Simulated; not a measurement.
# CHS radical: an energy map over bond length C1–S2 and bond length C1–H3

Aim: map the energy of CHS, SMILES [CH]=S, spin multiplicity 2 over two coordinates, and find its wells, ridges and stiffness.

Method: UKS r2SCAN-D4/def2-TZVP; program: unnamed code.

## Step 1: Where the work starts

SMILES `[CH]=S`, 3 atoms, charge 0, spin multiplicity 2.

Atoms are counted from 1 here; the program's logs count them from 0.

Bond lengths: C1–S2 1.578 Å, C1–H3 1.112 Å. Angles: S2–C1–H3 130.4°.

Coordinates:

```xyz
3

C    -0.15517    0.36825   -0.04198
S     1.15270   -0.23215    0.60641
H    -0.99753   -0.13610   -0.56443
```

## Step 2: Geometry optimisation

Input file input.yaml:

```yaml
crystal:
  periodic: [false, false, false]
  atoms:
    - { symbol: C, position_ang: [-0.155174, 0.368253, -0.041977] }
    - { symbol: S, position_ang: [1.152701, -0.232152, 0.606407] }
    - { symbol: H, position_ang: [-0.997527, -0.136101, -0.564431] }
magnetization:
  spin_polarized: true
  initial_magnetization: 1
basis:
  gaussian: { orbitals: def2-TZVP }
hamiltonian:
  xc: r2scan
  dispersion: d4
output:
  forces: true
relax:
  f_tol: 0.003
  max_steps: 120
```

On the command line:

```bash
> dft run input.yaml --threads 1 --pin off --max-ram 2560MiB --backend cpu --events-out ev --progress --plain --runs-dir out
```

What it wrote:

```text
Warning: RAYON_NUM_THREADS=1 ignored (pool sized by the plan → 1); use --threads N
The last accepted step is kept in <dir> (removed where the run ends without a failure and the disk answers)
Engine: dft, aarch64-unknown-linux-gnu
Functional definition: r2SCAN
  parameter k0 = 0.174
  parameter k1 = 0.065
  parameter a1 = 4.9479
  exchange = r2scan_x(k0 = k0, k1 = k1, a1 = a1)
  correlation = r2scan_c
485 factors; their error is unknown
mean field evaluation 1: about -11878.2920 eV, gradient 3.7e1 eV
mean field evaluation 2: about -11852.9975 eV, gradient 6.9e1 eV
mean field evaluation 4: about -11885.4216 eV, gradient 3.0e0 eV
mean field evaluation 8: about -11885.4558 eV, gradient 1.8e-1 eV
mean field evaluation 16: about -11885.4559 eV, gradient 5.1e-4 eV
mean field evaluation 32: about -11884.4703 eV, gradient 8.5e-1 eV
mean field -11885.45593564 eV, -436.7824493834 hartree, gradient 3.4e-5 eV, S^2 0.757405; 4 other end points of the search recorded, 0 dependent functions left out
the calculation of the forces begins
reference -11885.45594428 eV, -436.7824497010 hartree; 12, 11 occupied and 62, 63 virtual orbitals, 485 factors
relax step   1: F+E_penalty+E_count = -11885.46285101 eV  Δ(F+E_penalty+E_count) = +0.000e0 eV  max|allowed force component| = 7.491e-1 eV/Å  Δτ_max = 0.0000 Å  (111 SCF iters, accepted)
these checks for a lower state are left out or cut short: starts, cluster_reference, orbital_swaps, neighbouring_geometries, increment
485 factors; their error is unknown
mean field -11885.46899094 eV, -436.7829291568 hartree, gradient 1.8e-5 eV, S^2 0.757279; 0 other end points of the search recorded, 0 dependent functions left out
the calculation of the forces begins
reference -11885.46899956 eV, -436.7829294735 hartree; 12, 11 occupied and 62, 63 virtual orbitals, 485 factors
relax step   2: F+E_penalty+E_count = -11885.47590554 eV  Δ(F+E_penalty+E_count) = -1.305e-2 eV  max|allowed force component| = 3.792e-1 eV/Å  Δτ_max = 0.0106 Å  (44 SCF iters, accepted)
these checks for a lower state are left out or cut short: starts, cluster_reference, orbital_swaps, neighbouring_geometries, increment
485 factors; their error is unknown
mean field -11885.47284351 eV, -436.7830707363 hartree, gradient 1.7e-5 eV, S^2 0.757154; 0 other end points of the search recorded, 0 dependent functions left out
the calculation of the forces begins
reference -11885.47285212 eV, -436.7830710525 hartree; 12, 11 occupied and 62, 63 virtual orbitals, 485 factors
relax step   3: F+E_penalty+E_count = -11885.47975800 eV  Δ(F+E_penalty+E_count) = -3.852e-3 eV  max|allowed force component| = 5.931e-2 eV/Å  Δτ_max = 0.0076 Å  (44 SCF iters, accepted)
these checks for a lower state are left out or cut short: starts, cluster_reference, orbital_swaps, neighbouring_geometries, increment
485 factors; their error is unknown
mean field evaluation 64: about -11885.4734 eV, gradient 1.7e-5 eV
mean field -11885.47344307 eV, -436.7830927697 hartree, gradient 1.7e-5 eV, S^2 0.757169; 0 other end points of the search recorded, 0 dependent functions left out
the calculation of the forces begins
reference -11885.47345167 eV, -436.7830930858 hartree; 12, 11 occupied and 62, 63 virtual orbitals, 485 factors
relax step   4: F+E_penalty+E_count = -11885.48035751 eV  Δ(F+E_penalty+E_count) = -5.995e-4 eV  max|allowed force component| = 1.596e-2 eV/Å  Δτ_max = 0.0082 Å  (44 SCF iters, accepted)
these checks for a lower state are left out or cut short: starts, cluster_reference, orbital_swaps, neighbouring_geometries, increment
485 factors; their error is unknown
mean field -11885.47344665 eV, -436.7830929012 hartree, gradient 1.7e-5 eV, S^2 0.757171; 0 other end points of the search recorded, 0 dependent functions left out
the calculation of the forces begins
reference -11885.47345525 eV, -436.7830932172 hartree; 12, 11 occupied and 62, 63 virtual orbitals, 485 factors
relax step   5: F+E_penalty+E_count = -11885.48036104 eV  Δ(F+E_penalty+E_count) = -3.530e-6 eV  max|allowed force component| = 1.148e-4 eV/Å  Δτ_max = 0.0003 Å  (31 SCF iters, accepted)
485 factors; their error is unknown
mean field evaluation 96: about -11884.4717 eV, gradient 2.4e-1 eV
mean field -11885.47344665 eV, -436.7830929012 hartree, gradient 1.7e-5 eV, S^2 0.757171; 5 other end points of the search recorded, 0 dependent functions left out
the calculation of the forces begins
reference -11885.47345525 eV, -436.7830932172 hartree; 12, 11 occupied and 62, 63 virtual orbitals, 485 factors
Total energy: -11885.48036964 eV, -436.7833473164 hartree
Atom 0 at    -0.153293     0.346899    -0.043456 Å, force     0.000114     0.000025     0.000066 eV/Å
Atom 1 at     1.144168    -0.223000     0.602793 Å, force     0.000000     0.000015     0.000002 eV/Å
Atom 2 at    -0.990876    -0.123899    -0.559338 Å, force    -0.000115    -0.000040    -0.000068 eV/Å
Dipole moment:    -0.128723    -0.151434    -0.088589 e Å
```

Run time: 25 s. Hardware: 1 thread of Arm Neoverse V1, shared host; peak memory 0.14 GiB.

Relaxation path:

| step | energy from step 1 (eV) | largest force component (eV/Å) |
| --- | --- | --- |
| 1 | 0.0000 | 0.7491 |
| 2 | -0.0131 | 0.3792 |
| 3 | -0.0169 | 0.0593 |
| 4 | -0.0175 | 0.0160 |
| 5 | -0.0175 | 0.0001 |

Bonds that changed most:

```
 bond  before (Å)  after (Å)  change (Å)
C1–H3       1.112      1.091      -0.022
C1–S2       1.578      1.558      -0.021
```

## Step 3: Plan of the scan

The axes are (1) bond length C1–S2: 13 values from 1.339 to 2.181 Å; (2) bond length C1–H3: 13 values from 0.960 to 1.363 Å.

Nothing else is relaxed (all other coordinates rigid). Energies count from the relaxed molecule at the same level. Points are written as (first, second).

Below, 2 of the grid's runs; all are launched alike.

## Step 4: Point (1.550 Å, 1.094 Å)

Input file input.yaml:

```yaml
crystal:
  periodic: [false, false, false]
  atoms:
    - { symbol: C, position_ang: [-0.153293, 0.346899, -0.043456] }
    - { symbol: S, position_ang: [1.137915, -0.220254, 0.599678] }
    - { symbol: H, position_ang: [-0.993514, -0.125382, -0.560964] }
magnetization:
  spin_polarized: true
  initial_magnetization: 1
basis:
  gaussian: { orbitals: def2-TZVP }
hamiltonian:
  xc: r2scan
  dispersion: d4
output:
  forces: true
```

On the command line:

```bash
> dft run input.yaml --threads 1 --pin off --max-ram 2560MiB --backend cpu --events-out ev --progress --plain --runs-dir out
```

What it wrote:

```text
Warning: RAYON_NUM_THREADS=1 ignored (pool sized by the plan → 1); use --threads N
[... 7 set-up lines as earlier in the session ...]
485 factors; their error is unknown
mean field evaluation 1: about -11878.0437 eV, gradient 3.8e1 eV
mean field evaluation 2: about -11853.0354 eV, gradient 6.9e1 eV
mean field evaluation 4: about -11885.4355 eV, gradient 3.0e0 eV
mean field evaluation 8: about -11885.4717 eV, gradient 1.8e-1 eV
mean field evaluation 16: about -11885.4718 eV, gradient 5.3e-4 eV
mean field evaluation 32: about -11884.9590 eV, gradient 1.7e0 eV
mean field -11885.47181243 eV, -436.7830328445 hartree, gradient 2.7e-5 eV, S^2 0.757073; 5 other end points of the search recorded, 0 dependent functions left out
the calculation of the forces begins
reference -11885.47182103 eV, -436.7830331607 hartree; 12, 11 occupied and 62, 63 virtual orbitals, 485 factors
Total energy: -11885.47873617 eV, -436.7832872874 hartree
Atom 0 at    -0.153293     0.346899    -0.043456 Å, force    -0.405975     0.076874    -0.214149 eV/Å
Atom 1 at     1.137915    -0.220254     0.599678 Å, force     0.323557    -0.134663     0.162037 eV/Å
Atom 2 at    -0.993514    -0.125382    -0.560964 Å, force     0.082419     0.057789     0.052112 eV/Å
Dipole moment:    -0.125752    -0.152678    -0.087102 e Å
```

Wall time 6.6 s (1 thread of Arm Neoverse V1, shared host); peak memory 0.13 GiB.

On the map this point reads 0.0016 eV.

## Step 5: Point (1.339 Å, 1.262 Å)

Input file input.yaml:

```yaml
crystal:
  periodic: [false, false, false]
  atoms:
    - { symbol: C, position_ang: [-0.153293, 0.346899, -0.043456] }
    - { symbol: S, position_ang: [0.962144, -0.143048, 0.512129] }
    - { symbol: H, position_ang: [-1.122543, -0.197908, -0.640435] }
magnetization:
  spin_polarized: true
  initial_magnetization: 1
basis:
  gaussian: { orbitals: def2-TZVP }
hamiltonian:
  xc: r2scan
  dispersion: d4
output:
  forces: true
```

On the command line:

```bash
> dft run input.yaml --threads 1 --pin off --max-ram 2560MiB --backend cpu --events-out ev --progress --plain --runs-dir out
```

What it wrote:

```text
Warning: RAYON_NUM_THREADS=1 ignored (pool sized by the plan → 1); use --threads N
[... 7 set-up lines as earlier in the session ...]
485 factors; their error is unknown
mean field evaluation 1: about -11874.9500 eV, gradient 4.2e1 eV
mean field evaluation 2: about -11851.6712 eV, gradient 7.1e1 eV
mean field evaluation 4: about -11883.2169 eV, gradient 4.6e0 eV
mean field evaluation 8: about -11883.3196 eV, gradient 1.4e-1 eV
mean field evaluation 16: about -11883.3197 eV, gradient 3.6e-5 eV
mean field -11883.31969626 eV, -436.7039440343 hartree, gradient 4.3e-5 eV, S^2 0.755826; 2 other end points of the search recorded, 0 dependent functions left out
the calculation of the forces begins
reference -11883.31970513 eV, -436.7039443603 hartree; 12, 11 occupied and 62, 63 virtual orbitals, 485 factors
Total energy: -11883.32667019 eV, -436.7042003215 hartree
Atom 0 at    -0.153293     0.346899    -0.043456 Å, force   -19.292012     5.663827    -9.939775 eV/Å
Atom 1 at     0.962144    -0.143048     0.512129 Å, force    16.931708    -7.229485     8.457902 eV/Å
Atom 2 at    -1.122543    -0.197908    -0.640435 Å, force     2.360304     1.565659     1.481874 eV/Å
Dipole moment:    -0.009797    -0.181158    -0.026704 e Å
```

It took 3.4 s on 1 thread of Arm Neoverse V1, shared host; peak memory 0.13 GiB.

Energy on the map's scale: 2.15 eV.

## Step 6: Energy over the grid

90 points were computed, and 79 have no value (skipped by design, atoms too close, or no result). Energies in eV, from the relaxed molecule at the same level:

```csv
"bond length C1–H3 (Å) ↓, bond length C1–S2 (Å) →",1.339,1.410,1.480,1.550,1.620,1.690,1.760,1.830,1.900,1.970,2.040,2.110,2.181
1.363,2.50,–,0.88,–,0.81,1.07,1.44,1.87,2.34,2.81,3.26,3.68,4.08
1.330,2.39,–,0.76,–,0.68,–,–,–,2.21,–,3.13,–,–
1.296,2.27,–,0.63,–,0.55,–,1.18,–,2.09,–,3.00,3.43,3.83
1.262,2.15,–,0.52,–,0.43,–,–,–,–,–,2.88,–,–
1.229,2.05,–,0.41,–,0.33,–,0.96,–,1.86,2.33,2.78,–,3.61
1.195,1.96,–,–,–,–,–,0.86,–,–,–,2.69,–,3.52
1.161,1.89,–,0.25,0.07,0.16,–,0.79,–,1.70,2.17,2.62,–,3.45
1.128,1.84,–,0.20,–,0.11,–,0.74,–,–,–,2.57,–,3.40
1.094,1.82,–,0.17,0.00,0.09,–,0.72,1.17,1.64,–,2.56,–,3.39
1.061,–,–,–,–,0.10,–,0.74,–,1.66,–,–,–,–
1.027,1.90,–,0.25,0.08,0.16,–,0.81,1.25,1.72,–,2.64,–,3.48
0.993,–,–,0.36,–,–,–,–,–,1.85,–,2.77,–,–
0.960,2.18,1.08,0.54,–,0.46,0.73,1.11,1.56,2.03,2.50,2.95,–,3.79
```

## Step 7: What came out

```
                                            quantity                                         value
                                        lowest point                 (1.550 Å, 1.094 Å), 0.0016 eV
highest computed point (blank points may lie higher)  (2.181 Å, 1.363 Å), 4.08 eV above the lowest
                             time for the whole task               19 min on 1 thread, shared host
```

**Reading.** The lowest computed point is at (1.550 Å, 1.094 Å), 0.0016 eV from the relaxed molecule at the same level. The highest computed point, (2.181 Å, 1.363 Å), lies 4.08 eV above the lowest.
